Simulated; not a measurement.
Cost and result for the atomization energy of C5H8 (`CC1(C)C=C1`) (13 atoms, 13 bonds).

```xyz
13

C    -0.649   -1.236   -0.403
C    -0.019    0.096   -0.059
C     0.893    0.028    1.146
C    -0.748    1.368   -0.372
C     0.250    1.096   -1.143
H    -1.299   -1.151   -1.276
H     0.117   -1.989   -0.620
H    -1.247   -1.616    0.432
H     0.347   -0.309    2.034
H     1.330    1.004    1.366
H     1.710   -0.682    0.981
H    -1.558    2.027   -0.103
H     0.873    1.363   -1.982
```

Charge 0, multiplicity 1. All single points use the PBE0-D4/def2-TZVP geometry. Program: an electronic-structure code. All runs use 4 threads of an INTEL XEON PLATINUM 8581C on a shared host. Times are those of one run each, without the atoms' runs, and a repeat can differ threefold. Electronic energies, without spin–orbit coupling; frozen cores. CCSD(T)/CBS adds CCSD(T) − MP2 in def2-TZVPP to the MP2 limit, and its time is that of the two runs behind it. T1 = 0.009.

CCSD(T)/CBS is a level of theory with its own doubt, some kJ/mol a heavy atom from the limit and from the frozen cores, so smaller differences don't rank the functionals.

```csv
level,functions,wall time
LDA (SPW92)/def2-TZVPP,267,0.95 s
BLYP-D4/def2-TZVPP,267,1.6 s
PBE-D4/def2-TZVPP (with forces),267,1.9 s
PBE0-D4/def2-TZVPP,267,1.9 s
CAM-B3LYP-D4/def2-TZVPP,267,2.4 s
r2SCAN-D4/def2-TZVPP (with forces),267,2.7 s
B97M-V/def2-TZVPP,267,4.9 s
ωB97X-V/def2-TZVPP,267,5 s
CCSD(T)/def2-SVP,110,5.5 s
PBE-QIDH/def2-TZVPP,267,6 s
MP2/def2-QZVPP,525,19 s
CCSD(T)/def2-TZVPP,267,83 s
CCSD(T)/CBS(def2),–,100 s
```

Problem. What atomization energy does each give, and how far from CCSD(T)/CBS? (An estimate is asked.)

Solution. The calculation gave: 
| level | atomization (kcal/mol) | difference from CCSD(T)/CBS | per bond |
| --- | --- | --- | --- |
| LDA (SPW92)/def2-TZVPP | 1458.1 | 185.5 | 14.3 |
| BLYP-D4/def2-TZVPP | 1271.1 | -1.5 | -0.1 |
| PBE-D4/def2-TZVPP (with forces) | 1308.6 | 36.0 | 2.8 |
| PBE0-D4/def2-TZVPP | 1289.4 | 16.8 | 1.3 |
| CAM-B3LYP-D4/def2-TZVPP | 1279.6 | 7.0 | 0.5 |
| r2SCAN-D4/def2-TZVPP (with forces) | 1279.3 | 6.7 | 0.5 |
| B97M-V/def2-TZVPP | 1278.7 | 6.1 | 0.5 |
| ωB97X-V/def2-TZVPP | 1275.9 | 3.3 | 0.3 |
| CCSD(T)/def2-SVP | 1229.5 | -43.1 | -3.3 |
| PBE-QIDH/def2-TZVPP | 1277.0 | 4.4 | 0.3 |
| MP2/def2-QZVPP | 1281.4 | 8.8 | 0.7 |
| CCSD(T)/def2-TZVPP | 1244.6 | -28.0 | -2.2 |
| CCSD(T)/CBS(def2) | 1272.6 | 0.0 | 0.0 |

At CCSD(T), def2-SVP lies −43.1 kcal/mol from the extrapolated value and def2-TZVPP −28.0 kcal/mol: correlation converges slowly with the basis, and small sets miss more of it in the bonded molecule than in its fragments. The D4 term adds +9.1 kcal/mol with B3LYP and +4.8 kcal/mol with PBE0; it sums over pairs of atoms, weighted by their polarisabilities, and B3LYP, whose exchange is more repulsive, gets the larger term. From PBE to PBE0 (25 % exact exchange), in def2-TZVPP and without D4, the atomization energy moves by −18.3 kcal/mol: exact exchange takes away binding that semilocal exchange gives to molecules.

B3LYP here is the variant with VWN-RPA as its local correlation; programs differ in this.

Hardware used for the timed runs behind this: 2 to 4 threads of Intel Xeon Platinum 8581C (where recorded). Some machines were shared with other jobs. The program was a development build.
